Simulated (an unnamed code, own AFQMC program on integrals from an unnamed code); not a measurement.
# Al₂H₃ (doublet): quantum Monte Carlo beside coupled cluster at scale of all distances = 1.122, cc-pVDZ, part 2 of 2

unnamed code, Gaussian basis, and an in-house AFQMC program on its integrals; all values are calculated; cc-pVDZ, frozen cores.

### 10 Phaseless AFQMC, CISD trial on UHF

It reads the integrals that the CCSD(T) run on this determinant wrote.

On the command line:

```bash
$ afqmc ham --method phaseless --trial cisd --walkers 60 --populations 1 --least-time 40 --time-step 0.005 --steps-per-block 50 --equilibration-blocks 28 --max-blocks 300 --target-error 0.00036 --factor-cut 1e-05 --start spin_pure --seed 9800 --release-times 0.24,0.51,0.99,1.62,2.4 --release-step 0.03 --release-every 4 --taylor-order 6
```

What it wrote:

```text
orbitals 41  electrons 5 4  factors 300 of 490
reference energy -485.48404201 Eh
CCSD correlation -0.15758083 Eh in 13 cycles, weight of the determinant in the CISD state 0.8583
energy of the start -485.641004 Eh
 block  time / (1/Eh)  mean weight  energy / Eh
     1     0.250  0.9995  -485.639074
     2     0.500  1.0005  -485.639207
     3     0.750  1.0003  -485.640073
     4     1.000  1.0002  -485.640967
     5     1.250  1.0006  -485.641975
     6     1.500  0.9981  -485.641965
     7     1.750  1.0012  -485.642744
     8     2.000  1.0000  -485.644006
     9     2.250  0.9992  -485.644864
    10     2.500  0.9994  -485.644884
    11     2.750  1.0017  -485.649121
    16     4.000  0.9997  -485.648469
    21     5.250  1.0003  -485.644743
    26     6.500  0.9991  -485.644789
    31     7.750  1.0013  -485.647318
    36     9.000  1.0006  -485.645795
    41    10.250  1.0004  -485.646794
    46    11.500  0.9990  -485.646416
    51    12.750  1.0004  -485.644783
    56    14.000  1.0022  -485.645440
    61    15.250  0.9993  -485.644611
    66    16.500  0.9977  -485.647584
    71    17.750  1.0005  -485.646113
    76    19.000  1.0004  -485.645608
    81    20.250  1.0002  -485.643792
    86    21.500  0.9997  -485.643281
    91    22.750  0.9990  -485.646663
    96    24.000  0.9997  -485.649700
   101    25.250  1.0000  -485.643455
   106    26.500  0.9981  -485.647364
   111    27.750  1.0008  -485.645479
   116    29.000  0.9997  -485.644537
   121    30.250  0.9999  -485.645203
   126    31.500  1.0006  -485.643528
   131    32.750  0.9998  -485.646489
   136    34.000  0.9993  -485.653750
   141    35.250  0.9988  -485.648290
   146    36.500  1.0004  -485.648295
   151    37.750  0.9956  -485.666493
   156    39.000  1.0001  -485.651875
   161    40.250  1.0007  -485.648877
   166    41.500  0.9996  -485.643603
   171    42.750  0.9999  -485.642497
   176    44.000  1.0011  -485.649154
   181    45.250  1.0012  -485.644984
   186    46.500  1.0008  -485.646415
   191    47.750  1.0001  -485.647778
   196    49.000  1.0005  -485.649145
   201    50.250  0.9996  -485.644246
   206    51.500  1.0013  -485.648162
blocks merged  error / Eh  count
     1  0.000201  180
     2  0.000254  90
     4  0.000302  45
     8  0.000324  22
    16  0.000381  11
released: time / (1/Eh)  energy / Eh  error  mean overlap
  0.24  -485.647040  0.000379  1.0127
  0.51  -485.647731  0.000414  1.0060
  0.99  -485.647975  0.000409  1.0179
  1.62  -485.647918  0.000471  1.0106
  2.40  -485.648392  0.000446  1.0090
energy -485.646476 +/- 0.000324 Eh
```

Energy -13215.1138 ± 0.0088 eV. Caveats: constraint bias not in the error.

### 11 Phaseless AFQMC, single-determinant trial on UHF

It reads the integrals that the CCSD(T) run on this determinant wrote.

On the command line:

```bash
$ afqmc ham --method phaseless --trial hf --walkers 120 --populations 1 --least-time 40 --time-step 0.005 --steps-per-block 20 --equilibration-blocks 112 --max-blocks 600 --target-error 0.00108 --factor-cut 1e-05 --start spin_pure --seed 5292 --taylor-order 6
```

What it wrote:

```text
orbitals 41  electrons 5 4  factors 300 of 490
reference energy -485.48404201 Eh
CCSD correlation -0.15758083 Eh in 13 cycles, weight of the determinant in the CISD state 0.8583
energy of the start -485.484339 Eh
 block  time / (1/Eh)  mean weight  energy / Eh
     1     0.100  0.9997  -485.505264
     2     0.200  0.9999  -485.521919
     3     0.300  1.0016  -485.538699
     4     0.400  1.0002  -485.552701
     5     0.500  1.0003  -485.560896
     6     0.600  0.9994  -485.568747
     7     0.700  1.0006  -485.574790
     8     0.800  1.0005  -485.579756
     9     0.900  1.0005  -485.590351
    10     1.000  1.0001  -485.598820
    18     1.800  1.0020  -485.622960
    35     3.500  0.9996  -485.645900
    52     5.200  0.9991  -485.626332
    69     6.900  0.9992  -485.638118
    86     8.600  0.9993  -485.650514
   103    10.300  1.0008  -485.650385
   120    12.000  1.0009  -485.678333
   137    13.700  0.9981  -485.643398
   154    15.400  0.9991  -485.643853
   171    17.100  0.9991  -485.640036
   188    18.800  1.0011  -485.690263
   205    20.500  1.0011  -485.646144
   222    22.200  1.0012  -485.639421
   239    23.900  0.9987  -485.643141
   256    25.600  1.0001  -485.658717
   273    27.300  0.9998  -485.664900
   290    29.000  1.0011  -485.653656
   307    30.700  0.9994  -485.641877
   324    32.400  0.9999  -485.645708
   341    34.100  1.0018  -485.644776
   358    35.800  1.0001  -485.638685
   375    37.500  0.9995  -485.631697
   392    39.200  0.9999  -485.640623
   409    40.900  0.9997  -485.646435
   426    42.600  0.9992  -485.659433
   443    44.300  1.0000  -485.644139
   460    46.000  1.0004  -485.645282
   477    47.700  1.0006  -485.660297
   494    49.400  0.9986  -485.655285
   511    51.100  1.0000  -485.654586
   528    52.800  1.0014  -485.664116
   545    54.500  1.0007  -485.643040
   562    56.200  1.0004  -485.643715
   579    57.900  1.0004  -485.642754
   596    59.600  0.9987  -485.647302
   613    61.300  1.0000  -485.646523
   630    63.000  0.9991  -485.658879
   647    64.700  1.0002  -485.650108
   664    66.400  0.9994  -485.651989
   681    68.100  0.9987  -485.659097
   698    69.800  0.9998  -485.640379
blocks merged  error / Eh  count
     1  0.000430  600
     2  0.000568  300
     4  0.000723  150
     8  0.000923  75
    16  0.001177  37
    32  0.001505  18
    64  0.001598  9
energy -485.650385 +/- 0.001505 Eh
```

Hardware: 1 thread of Intel Xeon 6975P-C (Granite Rapids), shared host.

Energy -13215.2202 ± 0.0410 eV. The run doesn't count as converged. Caveats: constraint bias not in the error; error not settled.

### 12 Free-projection AFQMC, CISD trial on UHF

It reads the integrals that the CCSD(T) run on this determinant wrote.

On the command line:

```bash
$ afqmc ham --method free --trial cisd --walkers 60 --time-step 0.03 --max-blocks 80 --target-error 0.00036 --factor-cut 1e-05 --seed 3332 --times 0,0.3,0.6,1.2,1.8,2.4,3.6,4.8,6 --taylor-order 8
```

What it wrote:

```text
orbitals 41  electrons 5 4  factors 300 of 490
reference energy -485.48404201 Eh
CCSD correlation -0.15758083 Eh in 13 cycles, weight of the determinant in the CISD state 0.8583
repeat  energy at the last time / Eh  error
    10  -485.646429  0.001754
    20  -485.646995  0.001035
    30  -485.646805  0.000735
    40  -485.647255  0.000637
    50  -485.647470  0.000559
    60  -485.647633  0.000489
    70  -485.647996  0.000485
    80  -485.648025  0.000478
time / (1/Eh)  energy / Eh  error  mean overlap
  0.00  -485.641635  0.000092  1.1653
  0.30  -485.644057  0.000116  1.1563
  0.60  -485.645325  0.000130  1.1599
  1.20  -485.646669  0.000124  1.1561
  1.80  -485.647121  0.000174  1.1753
  2.40  -485.647684  0.000188  1.1747
  3.60  -485.648516  0.000320  1.1658
  4.80  -485.648654  0.000383  1.1411
  6.00  -485.648025  0.000478  1.1542
energy -485.648025 +/- 0.000478 Eh
```

Energy -13215.1560 ± 0.0130 eV. Caveats: remainder of the start not in the error.

### 13 AFQMC on the ladder

On the UHF determinant, counted from CCSDT(Q) (a yardstick, not exact):

```tsv
level	energy (eV)	from CCSDT(Q) (kJ/mol)	statistical error (kJ/mol)
HF	-13210.6938	+431.7	
MP2	-13213.9050	+121.9	
CCSD	-13214.9818	+18.0	
CCSD(T)	-13215.1127	+5.4	
CCSDT(Q)	-13215.1682	0.0	
Phaseless AFQMC, CISD trial, step 0.005, 60 walkers	-13215.1138	+5.2	0.9
Free-projection AFQMC, CISD trial, step 0.03, 60 walkers	-13215.1560	+1.2	1.3
```

The functionals' totals stand on their own zeros and serve differences with other points: PBE -13232.168 eV; r2SCAN -13238.159 eV; PBE0 -13233.445 eV; B3LYP -13240.986 eV; wB97M-V -13238.230 eV; B2PLYP -13232.900 eV.

### 14 What came out

What follows sums up all 2 parts.

```
                                              quantity              value
                          CCSD(T) on UHF from CCSDT(Q)        +5.4 kJ/mol
      Phaseless AFQMC, CISD trial on UHF from CCSDT(Q)  +5.2 ± 0.9 kJ/mol
Free-projection AFQMC, CISD trial on UHF from CCSDT(Q)  +1.2 ± 1.3 kJ/mol
```

In words: On UHF the phaseless walk with the CISD trial lies +5.2 kJ/mol from CCSDT(Q), 6 times its error bar. Free projection has no constraint; at the last time it gives +1.2 ± 1.3 kJ/mol, and from a start that isn't spin pure other spins can mix in. Error bars are statistical and leave out the constraint, the time step and what remains of the start.
